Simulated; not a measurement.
Compare A (`C/C=C(\C)Cl`) with its isomer B (`C=CC(C)Cl`).

Calculated with an electronic-structure code (gas phase, PBE0-D4/def2-TZVP geometries, no zero-point term in ΔE). CCSD(T)/CBS is the MP2 limit (def2-TZVPP, def2-QZVPP) plus CCSD(T) − MP2 in def2-TZVPP, frozen cores. DFT in def2-TZVPP. B3LYP here is the variant with VWN-RPA as its local correlation; programs differ in this. One conformer a species, not always the lowest.

Q: Which is lower in electronic energy at CCSD(T)/CBS, and by how much? (Estimate.)

A: the program gave: A, by 7.4 kJ/mol.

Q: Give E(B) − E(A) in kJ/mol with B3LYP, ωB97M-V, r2SCAN-D4, B2PLYP, MP2/def2-TZVPP, PBE0-D4, CCSD/def2-TZVPP. (An estimate is asked.)

A: the program gave: B3LYP 12.5, ωB97M-V 10.3, r2SCAN-D4 15.4, B2PLYP 10.8, MP2/def2-TZVPP 10.3, PBE0-D4 16.1, CCSD/def2-TZVPP 6.8. None reverses the order clearly.

Q: Does the order hold for the free energy at 298.15 K (harmonic terms from PBE0-D4)? (Estimate.)

A: Computed: Yes: G(B) − G(A) = +9.4 kJ/mol, for one conformer each.

Largest T1 diagnostic: 0.010.

Leaving LDA and LC-ωPBE aside and taking each functional with its dispersion term where it has one, the values, not all of them listed here, spread over 8.9 kJ/mol, from BHLYP-D4 to PBE-D4. LDA lies +5.3 kJ/mol from PBE without D4. From BLYP to BHLYP (50 % exact exchange), in def2-TZVPP and without D4, E(B) − E(A) moves by −3.8 kJ/mol.

Wall-clock times of runs on species here (12 atoms): PBE-D4/def2-TZVPP single point (2 runs), 2.2 to 2.6 s each; BHLYP-D4/def2-TZVPP single point (2 runs), 2.6 to 3.3 s each; MP2/def2-QZVPP single point (2 runs), 21 to 28 s each; CCSD(T)/def2-TZVPP single point (2 runs), 2.4 to 3.1 min each. They ran on 4 threads of Arm Neoverse V1 or Arm Neoverse V2. The hosts were shared, and the program was a development build.
